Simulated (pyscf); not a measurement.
**Four-centre exchange: ZnH₂ + NH₃ → ZnH₂ + NH₃**

Gas phase, singlet surface, charge 0. Bonds broken: Zn1–H5, H2–N4. Bonds formed: Zn1–H2, N4–H5. Structures and frequencies: ωB97X-D3(BJ)/def2-SVP in PySCF. MP2 and CC: frozen core, UHF for open shells. ΔMP2 is the change of the MP2 total energy from the triple- to the quadruple-zeta basis.

Transition state (Å):

```xyz
7

Zn     0.7119     1.3401     0.0803
H     -1.2594    -0.1831    -0.3270
H      1.6787     2.6832     0.1780
N     -1.1354    -1.2251    -0.1065
H     -0.1265    -1.0373     0.2040
H     -1.7399    -1.5485     0.6629
H     -1.1941    -1.8232    -0.9437
```

One imaginary mode, 658i cm⁻¹; descent along it reached the two sides named.

```json
[
 {"bond": "Zn1–H5", "change": "breaks", "reactant side (Å)": "1.598", "saddle": "2.524", "product side": "4.8"},
 {"bond": "H2–N4", "change": "breaks", "reactant side (Å)": "1.014", "saddle": "1.072", "product side": "3.0"},
 {"bond": "Zn1–H2", "change": "forms", "reactant side (Å)": "4.1", "saddle": "2.524", "product side": "1.545"},
 {"bond": "N4–H5", "change": "forms", "reactant side (Å)": "2.8", "saddle": "1.072", "product side": "1.022"}
]
```

Electronic energies relative to the separated reactants (kcal/mol):

```
level                             barrier  reaction energy  reverse barrier
--------------------------------  -------  ---------------  ---------------
ωB97X-D3(BJ)/def2-TZVP               53.0              0.0             53.0
PBE/def2-TZVP                        41.9              0.0             41.9
r²SCAN/def2-TZVP                     49.1              0.0             49.1
B3LYP-D3(BJ)/def2-TZVP               45.7              0.0             45.7
PBE0-D3(BJ)/def2-TZVP                45.1              0.0             45.1
M06-2X/def2-TZVP                     47.8              0.0             47.8
ωB97M-D3(BJ)/def2-TZVP               49.7              0.0             49.7
HF/def2-TZVP                         58.4              0.0             58.4
MP2/def2-QZVPP                       54.9              0.0             54.9
CCSD/def2-TZVPP                      54.5              0.0             54.5
CCSD(T)/def2-TZVPP                   52.8              0.0             52.8
CCSD(T)/def2-TZVPP + ΔMP2(QZVPP)     53.3              0.0             53.3
```

With CCSD(T)/def2-TZVPP + ΔMP2(QZVPP) energies and thermal terms (ideal gas, 1 atm, RRHO with modes under 100 cm⁻¹ raised to 100, one conformer, R ln 2 for rigid chiral ones), in kcal/mol:

```csv
T (K),ΔH‡,ΔG‡,ΔH,ΔG
298,54.3,62.2,0.0,0.0
600,54.0,70.2,0.0,0.0
900,54.0,78.3,0.0,0.0
1200,54.2,86.4,0.0,0.0
```

The same reactants have a lower exit, to H₂N–ZnH + H₂ (barrier +25.8 kcal/mol at ωB97M-D3(BJ), against +49.7 kcal/mol here). This is the saddle that the search found; another between the same sides may lie lower. The CCSD(T) − MP2 part came from the unnamed code, without density fitting, on the same reference. The frozen core leaves the outer d or s,p core shells of the metals and heavy elements correlated in the MP2 and CC values, and def2-TZVPP describes them poorly, which can shift differences by a few kcal/mol. Elements up to Kr have no core potential and no relativistic terms here.
